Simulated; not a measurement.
**Nudged elastic band run: CH3NSi**

Input:

```yaml
crystal:
  periodic: [false, false, false]
  atoms:
    - { symbol: C, position_ang: [-0.432538, -0.937205, -0.130934] }
    - { symbol: "N", position_ang: [0.819231, -1.019517, 0.282321] }
    - { symbol: Si, position_ang: [0.201979, 0.705086, 0.039943] }
    - { symbol: H, position_ang: [-1.166046, -1.724977, -0.354054] }
    - { symbol: H, position_ang: [0.692751, 1.429568, -1.103882] }
    - { symbol: H, position_ang: [-0.073276, 1.482946, 1.220306] }
basis:
  gaussian: { orbitals: STO-3G }
hamiltonian:
  xc: pbe0
  dispersion: d4
neb:
  order_check: false
  images: 5
  f_tol: 0.05
  max_iterations: 60
  final_atoms:
    - { symbol: C, position_ang: [-1.33883182, -0.58282965, -0.438313] }
    - { symbol: "N", position_ang: [-0.1100082, -0.93922137, -0.02473681] }
    - { symbol: Si, position_ang: [-0.02955464, 0.81549114, -0.03889486] }
    - { symbol: H, position_ang: [0.28751027, -1.89688314, 0.12848154] }
    - { symbol: H, position_ang: [0.99027781, 1.24352121, -0.9704401] }
    - { symbol: H, position_ang: [0.24270759, 1.29582281, 1.29760323] }
  initial_path:
    images:
      - { positions_ang: [[-0.432538, -0.937205, -0.130934], [0.819231, -1.019517, 0.282321], [0.201979, 0.705086, 0.039943], [-1.166046, -1.724977, -0.354054], [0.692751, 1.429568, -1.103882], [-0.073276, 1.482946, 1.220306]] }
      - { positions_ang: [[-0.56555344, -0.8640986, -0.17500694], [0.64543869, -0.99429333, 0.22640356], [0.12109536, 0.75257427, 0.01450734], [-0.93619307, -1.81095777, -0.2815938], [0.77374245, 1.39666085, -1.09295759], [0.00357101, 1.4560156, 1.26234742]] }
      - { positions_ang: [[-0.69856889, -0.7909922, -0.21907988], [0.47164637, -0.96906967, 0.17048613], [0.04021172, 0.80006253, -0.01092832], [-0.70634014, -1.89693854, -0.2091336], [0.85473391, 1.36375369, -1.08203317], [0.08041802, 1.42908519, 1.30438884]] }
      - { positions_ang: [[-0.83158433, -0.71788581, -0.26315282], [0.29785406, -0.943846, 0.11456869], [-0.04067191, 0.8475508, -0.03636398], [-0.4764872, -1.98291931, -0.13667339], [0.93572536, 1.33084654, -1.07110876], [0.15726503, 1.40215479, 1.34643026]] }
      - { positions_ang: [[-1.00066683, -0.67286709, -0.32153955], [0.16189997, -0.94230446, 0.06813352], [-0.03696616, 0.83686425, -0.03720761], [-0.22182138, -1.95424059, -0.04828841], [0.95390951, 1.3017381, -1.03755254], [0.18574588, 1.3667108, 1.33015458]] }
      - { positions_ang: [[-1.16974932, -0.62784837, -0.37992627], [0.02594589, -0.94076292, 0.02169835], [-0.0332604, 0.82617769, -0.03805124], [0.03284444, -1.92556187, 0.04009656], [0.97209366, 1.27262965, -1.00399632], [0.21422673, 1.33126681, 1.31387891]] }
      - { positions_ang: [[-1.33883182, -0.58282965, -0.438313], [-0.1100082, -0.93922137, -0.02473681], [-0.02955464, 0.81549114, -0.03889486], [0.28751027, -1.89688314, 0.12848154], [0.99027781, 1.24352121, -0.9704401], [0.24270759, 1.29582281, 1.29760323]] }
```

Run as:

```bash
$ dft run input.yaml --threads 1 --pin off --max-ram 2048MiB --backend cpu --events-out ev --progress --plain --runs-dir out
```

Output, in part (warnings, iteration lines, the closing report on the highest movable image, with atoms numbered from 0):

```
NEB end point (image 0): max|allowed force component| = 4.072e-3 eV/Å (the criterion of neb.relax_end_points is 1.000e-2)
NEB end point (image 6): max|allowed force component| = 2.868e-3 eV/Å (the criterion of neb.relax_end_points is 1.000e-2)
NEB iter   1: max|band force component| = 1.192e1 eV/Å  barrier→ = 5.6054 eV  barrier← = 4.1549 eV  Δτ_max = 0.1136 Å  (151 SCF iters)
NEB iter   2: max|band force component| = 2.738e0 eV/Å  barrier→ = 4.4094 eV  barrier← = 2.9590 eV  Δτ_max = 0.0358 Å  (130 SCF iters)
NEB iter   3: max|band force component| = 8.248e-1 eV/Å  barrier→ = 4.2466 eV  barrier← = 2.7961 eV  Δτ_max = 0.0446 Å  (131 SCF iters)
NEB iter   4: max|band force component| = 3.334e0 eV/Å  barrier→ = 4.1812 eV  barrier← = 2.7307 eV  CI = image 3  Δτ_max = 0.1404 Å  (130 SCF iters)
NEB iter   5: max|band force component| = 1.278e0 eV/Å  barrier→ = 4.5655 eV  barrier← = 3.1150 eV  CI = image 3  Δτ_max = 0.1964 Å  (134 SCF iters)
NEB iter   6: max|band force component| = 1.561e0 eV/Å  barrier→ = 4.2238 eV  barrier← = 2.7733 eV  CI = image 3  Δτ_max = 0.1014 Å  (149 SCF iters)
NEB iter   7: max|band force component| = 1.173e0 eV/Å  barrier→ = 4.0391 eV  barrier← = 2.5886 eV  CI = image 3  Δτ_max = 0.2000 Å  (131 SCF iters)
NEB iter   8: max|band force component| = 8.179e-1 eV/Å  barrier→ = 3.8549 eV  barrier← = 2.4044 eV  CI = image 3  Δτ_max = 0.0512 Å  (134 SCF iters)
NEB iter   9: max|band force component| = 1.592e-1 eV/Å  barrier→ = 3.8355 eV  barrier← = 2.3850 eV  CI = image 3  Δτ_max = 0.0080 Å  (137 SCF iters)
NEB iter  10: max|band force component| = 3.464e-2 eV/Å  barrier→ = 3.8345 eV  barrier← = 2.3841 eV  CI = image 3  Δτ_max = 0.0000 Å  (238 SCF iters)
Total energy: -10317.43338612 eV, -379.1586835325 hartree
Atom 0 at    -1.075588    -0.806416     0.015306 Å, force    -0.004880     0.004888     0.013073 eV/Å
Atom 1 at     0.279063    -1.021742     0.444944 Å, force    -0.016189    -0.021922    -0.008222 eV/Å
Atom 2 at     0.012457     0.749051    -0.032885 Å, force    -0.018469     0.022924    -0.016421 eV/Å
Atom 3 at    -0.229401    -1.577532    -0.604307 Å, force     0.024097    -0.003134     0.004583 eV/Å
Atom 4 at     0.922747     1.136803    -1.082717 Å, force     0.007388    -0.000654    -0.003503 eV/Å
Atom 5 at     0.132823     1.455738     1.213359 Å, force     0.008053    -0.002102     0.010490 eV/Å
Dipole moment:     0.169065     0.248220    -0.197336 e Å
```

The forces met the threshold. Neighbouring images differ by up to 1.7 eV, so the band resolves the path poorly. A vibrational analysis at the climbing image gives one clearly imaginary mode, 1595i cm⁻¹: a first-order saddle point. The orbitals stay closed-shell, which can raise the energy where a bond breaks towards radicals; this wasn't checked here. Limits of this set-up: minimal basis.

Final band (atoms are numbered from 1 in the order of the input):

```
image  path coordinate (Å)  energy (kJ/mol)  C1–H4 (Å)  N2–H4 (Å)
    0                 0.00              0.0       1.10       2.20
    1                 0.50             39.6       1.09       2.11
    2                 1.00            201.2       1.10       1.76
    3                 1.50            370.0       1.30       1.29
    4                 1.96            279.7       1.74       1.07
    5                 2.43            174.4       2.06       1.04
    6                 2.89            139.9       2.17       1.05
```

Time of the run: 37 s on 1 thread of Arm Neoverse V2 (shared host), peak memory 0.08 GiB.
